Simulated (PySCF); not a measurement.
Numbering as in the mapped SMILES `[CH2:1]=[CH:2][PH:3][CH3:4]`. Hydrogens are named by the atom that carries them. Ha(C1) is cis to P3; Hb(C1) is trans to P3.

Geometry: PBE0-D3(BJ)/def2-SVP; GIAO shifts from PySCF 2.14, gas phase, non-relativistic, averaged over equivalent atoms.

At WP04/pcSseg-2 (249 basis functions, 21 s wall time on 1 thread of an Arm Neoverse V1, shared host):
| atoms | δ (ppm) |
| --- | --- |
| C2 | 150.7 |
| C1 | 130.9 |
| C4 | 11.2 |
| P3 | -37.9 |
| H(C2) | 6.04 |
| Ha(C1) | 5.56 |
| Hb(C1) | 5.49 |
| H(P3) | 3.68 |
| H(C4) | 1.11 |

Shifts are taken against calculated references (same method and geometry level): TMS for $^{13}$C (σref 172.10) and $^{1}$H (σref 31.61); $^{31}$P (σref 287.76) vs H3PO4.

Problem. Predict the values at CAM-B3LYP/pcSseg-2 on the same geometry.

Solution. 
| atoms | δ at CAM-B3LYP/pcSseg-2 | change |
| --- | --- | --- |
| C2 | 156.3 | +5.6 |
| C1 | 134.3 | +3.4 |
| C4 | 9.2 | -2.0 |
| P3 | -68.9 | -31.0 |
| H(C2) | 6.42 | +0.38 |
| Ha(C1) | 5.90 | +0.34 |
| Hb(C1) | 5.74 | +0.25 |
| H(P3) | 4.06 | +0.38 |
| H(C4) | 1.13 | +0.02 |

Shifts are taken against calculated references (same method and geometry level): $^{13}$C (182.55 ppm), $^{1}$H (31.34 ppm) against TMS; $^{31}$P (283.70 ppm) against H3PO4.

The largest change is at P3 (phosphorus bonded to 2 C, H). Cost: 249 basis functions, 35 s wall time on 1 thread of an Arm Neoverse V1, shared host. The order of the carbon signals is the same at both levels.

Experimental scales use liquid or dissolved standards, which lie at an offset from isolated H3PO4.
